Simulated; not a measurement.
# BH6N: reaction (ligand exchange), part 2 of 4

How high is the barrier for the reaction (ligand exchange)? Relax the two ends, then run a nudged elastic band between them. Meant to form: B1–H7, H8–N2; to break: B1–N2, H8–H7. The start is a guess near the saddle point, from which both ends are pulled out.

RKS PBE0-D4/def2-SVP.

## 5. A restrained relaxation towards end B

Springs on the bonds that form and break draw the guess towards this end; the thresholds are loose.

input.yaml

```yaml
crystal:
  periodic: [false, false, false]
  atoms:
    - { symbol: B, position_ang: [0.0, 0.0, 0.0] }
    - { symbol: "N", position_ang: [0.0, 0.0, 1.9] }
    - { symbol: H, position_ang: [-0.877, -0.2713, 2.43] }
    - { symbol: H, position_ang: [0.877, 0.2713, 2.43] }
    - { symbol: H, position_ang: [1.0305, 0.0, -0.595] }
    - { symbol: H, position_ang: [-1.0305, 0.0, -0.595] }
    - { symbol: H, position_ang: [-0.1864, 1.4017, 0.4698] }
    - { symbol: H, position_ang: [-0.1534, 1.1538, 1.3606] }
basis:
  gaussian: { orbitals: def2-SVP }
hamiltonian:
  xc: pbe0
  dispersion: d4
relax:
  f_tol: 0.15
  max_steps: 25
  restrain:
    - { distance: [0, 6], at: 1.19, k: 30.0 }
    - { distance: [7, 1], at: 1.06, k: 30.0 }
    - { distance: [0, 1], at: 2.75, k: 30.0 }
    - { distance: [7, 6], at: 1.86, k: 30.0 }
```

Launch:

```sh
dft run input.yaml --threads 1 --pin off --max-ram 2048MiB --backend cpu --events-out ev --progress --plain --runs-dir out
```

Standard output:

```text
Warning: RAYON_NUM_THREADS=1 ignored (pool sized by the plan → 1); use --threads N
The last accepted step is kept in <dir> (removed where the run ends without a failure and the disk answers)
Engine: dft, x86_64-unknown-linux-gnu
Functional definition: PBE0
  parameter a = 0.25
  parameter kappa = 0.804
  parameter beta = 0.06672455060314922
  exchange = (1 - a)*pbe_x(kappa = kappa, mu = beta*pi^2/3) + a*exact_x
  correlation = pbe_c(beta = beta)
658 factors; integrals over basis functions are off by at most 3.5e-4 eV
mean field evaluation 1: about -2252.8111 eV, gradient 4.0e1 eV
mean field evaluation 2: about -2248.7357 eV, gradient 5.8e1 eV
mean field evaluation 4: about -2256.1913 eV, gradient 1.5e0 eV
mean field evaluation 8: about -2256.1952 eV, gradient 4.9e-2 eV
mean field -2256.19524171 eV, -82.9136458286 hartree, gradient 6.7e-6 eV, S^2 0.000000; 0 other end points of the search recorded, 0 dependent functions left out
the calculation of the forces begins
reference -2256.19526517 eV, -82.9136466908 hartree; 9, 9 occupied and 49, 49 virtual orbitals, 658 factors
relax step   1: F+E_penalty+E_count = -2256.25666877 eV  Δ(F+E_penalty+E_count) = +0.000e0 eV  max|allowed force component| = 3.594e0 eV/Å  E_restraint = 26.03954229 eV  max|allowed force component, restraints' pulls added| = 3.323e1 eV/Å  Δτ_max = 0.0000 Å  (24 SCF iters, accepted)
  distance B 0 - H 6 = 1.4900 Å
  distance H 7 - N 1 = 1.2829 Å
  distance B 0 - N 1 = 1.9000 Å
  distance H 7 - H 6 = 0.9252 Å
these checks for a lower state are left out or cut short: starts, cluster_reference, orbital_swaps, neighbouring_geometries, increment
658 factors; integrals over basis functions are off by at most 1.1e-3 eV
mean field evaluation 16: about -2256.0370 eV, gradient 1.2e1 eV
mean field -2256.93008524 eV, -82.9406508302 hartree, gradient 3.9e-5 eV, S^2 0.000000; 0 other end points of the search recorded, 0 dependent functions left out
the calculation of the forces begins
reference -2256.93010802 eV, -82.9406516674 hartree; 9, 9 occupied and 49, 49 virtual orbitals, 658 factors
relax step   2: F+E_penalty+E_count = -2256.98881515 eV  Δ(F+E_penalty+E_count) = -7.321e-1 eV  max|allowed force component| = 4.120e0 eV/Å  E_restraint = 11.41997549 eV  max|allowed force component, restraints' pulls added| = 1.968e1 eV/Å  Δτ_max = 0.1949 Å  (27 SCF iters, accepted)
  distance B 0 - H 6 = 1.3795 Å
  distance H 7 - N 1 = 1.1787 Å
  distance B 0 - N 1 = 2.1328 Å
  distance H 7 - H 6 = 1.2852 Å
these checks for a lower state are left out or cut short: starts, cluster_reference, orbital_swaps, neighbouring_geometries, increment
658 factors; integrals over basis functions are off by at most 7.7e-4 eV
mean field -2257.52456363 eV, -82.9624975083 hartree, gradient 5.0e-5 eV, S^2 0.000000; 0 other end points of the search recorded, 0 dependent functions left out
the calculation of the forces begins
reference -2257.52458626 eV, -82.9624983398 hartree; 9, 9 occupied and 49, 49 virtual orbitals, 658 factors
relax step   3: F+E_penalty+E_count = -2257.58103616 eV  Δ(F+E_penalty+E_count) = -5.922e-1 eV  max|allowed force component| = 3.836e0 eV/Å  E_restraint = 2.85051977 eV  max|allowed force component, restraints' pulls added| = 8.588e0 eV/Å  Δτ_max = 0.1941 Å  (26 SCF iters, accepted)
  distance B 0 - H 6 = 1.2400 Å
  distance H 7 - N 1 = 1.0389 Å
  distance B 0 - N 1 = 2.3909 Å
  distance H 7 - H 6 = 1.6189 Å
these checks for a lower state are left out or cut short: starts, cluster_reference, orbital_swaps, neighbouring_geometries, increment
658 factors; integrals over basis functions are off by at most 9.3e-4 eV
mean field evaluation 32: about -2257.7700 eV, gradient 7.0e-4 eV
mean field -2257.76995851 eV, -82.9715156036 hartree, gradient 2.2e-5 eV, S^2 0.000000; 0 other end points of the search recorded, 0 dependent functions left out
the calculation of the forces begins
reference -2257.76998173 eV, -82.9715164572 hartree; 9, 9 occupied and 49, 49 virtual orbitals, 658 factors
relax step   4: F+E_penalty+E_count = -2257.82451914 eV  Δ(F+E_penalty+E_count) = -2.435e-1 eV  max|allowed force component| = 2.628e0 eV/Å  E_restraint = 0.24646765 eV  max|allowed force component, restraints' pulls added| = 2.515e0 eV/Å  Δτ_max = 0.1947 Å  (24 SCF iters, accepted)
  distance B 0 - H 6 = 1.1882 Å
  distance H 7 - N 1 = 1.0260 Å
  distance B 0 - N 1 = 2.6328 Å
  distance H 7 - H 6 = 1.8209 Å
these checks for a lower state are left out or cut short: starts, cluster_reference, orbital_swaps, neighbouring_geometries, increment
658 factors; integrals over basis functions are off by at most 9.8e-4 eV
mean field -2257.93628685 eV, -82.9776280576 hartree, gradient 1.2e-5 eV, S^2 0.000000; 0 other end points of the search recorded, 0 dependent functions left out
the calculation of the forces begins
reference -2257.93631020 eV, -82.9776289157 hartree; 9, 9 occupied and 49, 49 virtual orbitals, 658 factors
relax step   5: F+E_penalty+E_count = -2257.99004672 eV  Δ(F+E_penalty+E_count) = -1.655e-1 eV  max|allowed force component| = 2.831e0 eV/Å  E_restraint = 0.08267641 eV  max|allowed force component, restraints' pulls added| = 1.678e0 eV/Å  Δτ_max = 0.2000 Å  (25 SCF iters, accepted)
  distance B 0 - H 6 = 1.2004 Å
  distance H 7 - N 1 = 1.0458 Å
  distance B 0 - N 1 = 2.6784 Å
  distance H 7 - H 6 = 1.8510 Å
these checks for a lower state are left out or cut short: starts, cluster_reference, orbital_swaps, neighbouring_geometries, increment
658 factors; integrals over basis functions are off by at most 8.9e-4 eV
mean field -2258.04994245 eV, -82.9818048239 hartree, gradient 1.2e-5 eV, S^2 0.000000; 0 other end points of the search recorded, 0 dependent functions left out
the calculation of the forces begins
reference -2258.04996646 eV, -82.9818057063 hartree; 9, 9 occupied and 49, 49 virtual orbitals, 658 factors
relax step   6: F+E_penalty+E_count = -2258.10324829 eV  Δ(F+E_penalty+E_count) = -1.132e-1 eV  max|allowed force component| = 2.571e0 eV/Å  E_restraint = 0.03644478 eV  max|allowed force component, restraints' pulls added| = 2.249e0 eV/Å  Δτ_max = 0.1923 Å  (24 SCF iters, accepted)
  distance B 0 - H 6 = 1.2199 Å
  distance H 7 - N 1 = 1.0659 Å
  distance B 0 - N 1 = 2.7332 Å
  distance H 7 - H 6 = 1.8949 Å
these checks for a lower state are left out or cut short: starts, cluster_reference, orbital_swaps, neighbouring_geometries, increment
658 factors; integrals over basis functions are off by at most 8.5e-4 eV
mean field -2258.19047810 eV, -82.9869694137 hartree, gradient 2.1e-5 eV, S^2 0.000000; 0 other end points of the search recorded, 0 dependent functions left out
the calculation of the forces begins
reference -2258.19050277 eV, -82.9869703204 hartree; 9, 9 occupied and 49, 49 virtual orbitals, 658 factors
relax step   7: F+E_penalty+E_count = -2258.24291862 eV  Δ(F+E_penalty+E_count) = -1.397e-1 eV  max|allowed force component| = 1.059e0 eV/Å  E_restraint = 0.02049055 eV  max|allowed force component, restraints' pulls added| = 2.275e-1 eV/Å  Δτ_max = 0.1833 Å  (24 SCF iters, accepted)
  distance B 0 - H 6 = 1.1997 Å
  distance H 7 - N 1 = 1.0343 Å
  distance B 0 - N 1 = 2.7280 Å
  distance H 7 - H 6 = 1.8712 Å
these checks for a lower state are left out or cut short: starts, cluster_reference, orbital_swaps, neighbouring_geometries, increment
658 factors; integrals over basis functions are off by at most 8.5e-4 eV
mean field -2258.19448422 eV, -82.9871166360 hartree, gradient 4.0e-5 eV, S^2 0.000000; 0 other end points of the search recorded, 0 dependent functions left out
the calculation of the forces begins
reference -2258.19450903 eV, -82.9871175475 hartree; 9, 9 occupied and 49, 49 virtual orbitals, 658 factors
relax step   8: F+E_penalty+E_count = -2258.24692353 eV  Δ(F+E_penalty+E_count) = -4.005e-3 eV  max|allowed force component| = 9.175e-1 eV/Å  E_restraint = 0.01881921 eV  max|allowed force component, restraints' pulls added| = 3.056e-2 eV/Å  Δτ_max = 0.0352 Å  (21 SCF iters, accepted)
  distance B 0 - H 6 = 1.1997 Å
  distance H 7 - N 1 = 1.0367 Å
  distance B 0 - N 1 = 2.7284 Å
  distance H 7 - H 6 = 1.8724 Å
658 factors; integrals over basis functions are off by at most 8.5e-4 eV
mean field evaluation 64: about -2250.0327 eV, gradient 6.0e1 eV
mean field -2258.19448422 eV, -82.9871166360 hartree, gradient 4.0e-5 eV, S^2 0.000000; 1 other end points of the search recorded, 0 dependent functions left out
the calculation of the forces begins
reference -2258.19450903 eV, -82.9871175475 hartree; 9, 9 occupied and 49, 49 virtual orbitals, 658 factors
Total energy: -2258.24694834 eV, -82.9890446567 hartree
Atom 0 at    -0.048136     0.378704    -0.513824 Å, force     0.044715    -0.337599     0.498457 eV/Å
Atom 1 at    -0.010538     0.063628     2.196081 Å, force    -0.088963     0.690298    -0.917506 eV/Å
Atom 2 at    -0.822572    -0.153031     2.766942 Å, force    -0.012110     0.002620     0.014399 eV/Å
Atom 3 at     0.820731     0.054156     2.780055 Å, force     0.014475     0.001931     0.012199 eV/Å
Atom 4 at     1.055735    -0.005834    -0.811041 Å, force     0.009473    -0.000729    -0.006941 eV/Å
Atom 5 at    -1.025931    -0.259614    -0.816058 Å, force    -0.008930    -0.005434    -0.002686 eV/Å
Atom 6 at    -0.181223     1.459445    -0.010317 Å, force    -0.042471     0.348406    -0.227758 eV/Å
Atom 7 at    -0.127866     1.018046     1.808563 Å, force     0.083812    -0.699493     0.629837 eV/Å
Dipole moment:    -0.023045     0.166972     0.461271 e Å
```

Wall time 8.5 s (1 thread of AMD EPYC 7R43 (Zen 3), shared host); peak memory 0.13 GiB.

Step by step:

| step | energy from step 1 (eV) | largest force component (eV/Å) |
| --- | --- | --- |
| 1 | 0.0000 | 3.5940 |
| 2 | -0.7321 | 4.1201 |
| 3 | -1.3244 | 3.8359 |
| 4 | -1.5678 | 2.6276 |
| 5 | -1.7334 | 2.8311 |
| 6 | -1.8466 | 2.5711 |
| 7 | -1.9862 | 1.0594 |
| 8 | -1.9903 | 0.9175 |

Step 1 is the start. Energies and forces in the table leave out the springs, which the log lists apart; the run stops on the force with the springs' pull added.

After: Bond lengths: N2–H3 1.016 Å, N2–H4 1.016 Å, B1–H5 1.206 Å, B1–H6 1.206 Å, B1–H7 1.200 Å, N2–H8 1.037 Å. Angles: H3–N2–H4 109.2°, H3–N2–H8 108.4°, H4–N2–H8 108.4°, H5–B1–H6 120.8°, H5–B1–H7 119.5°, H6–B1–H7 119.5°.

Pairs that crossed the distance rule for bonds on the way: came closer B1–H7, N2–H8; moved apart H7–H8.

[end of part 2 of 4]
